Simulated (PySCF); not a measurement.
Gas-phase reaction: 5 C4H8 (1-butene) = 4 C3H4 (allene) + 4 C2H6

Computed with PySCF (xtb for GFN2) and rigid-rotor harmonic-oscillator thermochemistry at 1 bar. Table values come from the NASA 1993 polynomials. S°(298 K) at PBE0/def2-TZVP differs from the NASA 1993 table for C4H8 (1-butene) (-15 J/mol/K); whether the harmonic model or the table's entry is off was not settled. † marks an energy on the PBE0/def2-TZVP geometry and frequencies; other levels use their own. MP2 and CCSD(T) freeze the core. All species are closed-shell singlets. B3LYP is the form with VWN-RPA correlation. MP2 isn't extrapolated to the basis-set limit; its ΔH°(298 K) is 470.5 kJ in def2-SVP and 447.1 kJ in def2-TZVPP. CCSD(T) isn't extrapolated to the basis-set limit. The harmonic model lacks anharmonicity and excited electronic states, which grow with temperature; levels with a mode under 35 cm⁻¹ are left out. Internal rotation in C4H8 (1-butene), C2H6 is treated as a harmonic vibration of one conformer, which makes the entropy rough.

| level | ΔH°(298 K), kJ | minus table | ΔG°(600 K), kJ |
|---|---|---|---|
| table | 431.0 | - | 218.7 |
| B3LYP/def2-TZVP† | 308.4 | -122.6 | 57.3 |
| CCSD(T)/def2-SVP† | 438.4 | 7.4 | 187.4 |
| GFN2-xTB | 427.2 | -3.8 | 178.8 |
| M06-2X/def2-TZVP† | 399.6 | -31.4 | 148.6 |
| MP2/def2-SVP† | 470.5 | 39.5 | 219.4 |
| MP2/def2-TZVPP† | 447.1 | 16.1 | 196.0 |
| PBE0/def2-QZVP† | 401.0 | -30.0 | 149.9 |
| LDA/def2-TZVP† | 488.4 | 57.4 | 237.4 |
| ωB97M-V/def2-TZVP† | 405.2 | -25.8 | 154.2 |
